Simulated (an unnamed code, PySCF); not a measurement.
**Data sheet of BF3 (SMILES FB(F)F)**

**Molecular properties.** Dipole moment: 0.00 D (CAM-B3LYP/def2-TZVPD, PySCF) [1]. Dipole moment: 0.00 D (M06-2X/def2-TZVPD, PySCF) [2]. Dipole moment: 0.00 D (PBE/def2-TZVPD, PySCF) [1]. Highest occupied level: -13.87 eV (CAM-B3LYP/def2-TZVPD, PySCF) [1]. Highest occupied level: -14.54 eV (M06-2X/def2-TZVPD, PySCF) [2]. Highest occupied level: -10.06 eV (PBE/def2-TZVPD, PySCF) [1]. Mean static polarisability: 16.2 bohr³ (CAM-B3LYP/def2-TZVPD, PySCF) [1]. Mean static polarisability: 15.7 bohr³ (M06-2X/def2-TZVPD, PySCF) [2]. Mean static polarisability: 17.3 bohr³ (PBE/def2-TZVPD, PySCF) [1]. Orbital gap: 14.10 eV (CAM-B3LYP/def2-TZVPD, PySCF) [1]. Orbital gap: 14.40 eV (M06-2X/def2-TZVPD, PySCF) [2]. Orbital gap: 9.26 eV (PBE/def2-TZVPD, PySCF) [1]. Atomisation energy: 470.6 kcal/mol (CCSD(T)/CBS(cc-pVQZ,cc-pV5Z) + [CCSDT(Q) - CCSD(T)]/cc-pVDZ + core + X2C, the unnamed code) [3]. Atomisation energy De: 469.5 kcal/mol (CCSD(T)/CBS(cc-pVTZ,cc-pVQZ), the unnamed code) [4]. Dipole moment: 0.0 D (measured (NIST CCCBDB, as tabulated in the package chemicals)) [5].

[1] gas phase, geometry B3LYP-D3(BJ)/def2-TZVP. [2] gas phase, geometry PBE-D3(BJ)/def2-TZVP. [3] electronic, to ground-state atoms. No spin-orbit coupling. [4] geometry B3LYP-D3(BJ)/def2-TZVP (unnamed code). Frozen core, no spin-orbit coupling. [5] gas phase.

Read each number with its level of theory.
